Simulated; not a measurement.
Compare A (`C/C(C=O)=C\Cl`) with its isomer B (`ClC1=CCOC1`).

Computed with an electronic-structure code on PBE0-D4/def2-TZVP structures; ΔE is electronic, products minus reactants. CBS: MP2 limit from def2 TZ/QZ plus the TZ coupled-cluster correction, frozen cores. Functionals use def2-TZVPP. B3LYP here is the variant with VWN-RPA as its local correlation; programs differ in this. One conformer a species, not always the lowest.

Task: Which isomer does CCSD(T)/CBS put lower? Give the gap. (Estimate.)

Result: The calculation gave: A, by 36.5 kJ/mol.

Task: Give E(B) − E(A) in kJ/mol with MP2/def2-TZVPP, r2SCAN-D4, PBE-D4, B2PLYP, CCSD(T)/def2-TZVPP, B3LYP, ωB97M-V. (Best estimate.)

Result: Computed: MP2/def2-TZVPP 40.1, r2SCAN-D4 46.4, PBE-D4 47.1, B2PLYP 49.6, CCSD(T)/def2-TZVPP 39.4, B3LYP 52.7, ωB97M-V 34.7. None reverses the order clearly.

Largest T1 diagnostic: 0.013.

From PBE to PBE0 (25 % exact exchange), in def2-TZVPP and without D4, E(B) − E(A) moves by −16.3 kJ/mol.

Wall-clock times of runs on species here (11 atoms): PBE-D4/def2-TZVPP single point (2 runs), 2.9 to 3.1 s each; CCSD(T)/def2-TZVPP single point (2 runs), 3.9 to 4.7 min each. They ran on 4 threads of Arm Neoverse V1 or Arm Neoverse V2. The hosts were shared, so the times are rough. The program was a development build.
